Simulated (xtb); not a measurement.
xtb input:

```bash
xtb mol.xyz --gfn 2 --ohess tight --chrg -1 --uhf 0
```
mol.xyz:
```
7

C     -0.54231652     0.29170530    -0.03424262
C      0.94599250     0.10264377    -0.01570438
Cl    -1.37852149    -1.27954008     0.03444310
H     -0.83567926     0.81069460     0.86321110
H     -0.88296539     0.80453378    -0.90272973
H      1.33830832    -0.41767448     0.90830690
H      1.29989908    -0.40425238    -0.86524834
```

What final total energy does it print?

-11.06105 Eh (GFN2-xTB). The starting 2-chloroethyl anion does not survive the optimisation: the C–Cl bond breaks, and this is the energy of a loose complex of ethylene and a chloride ion (charge on Cl −0.99 e).
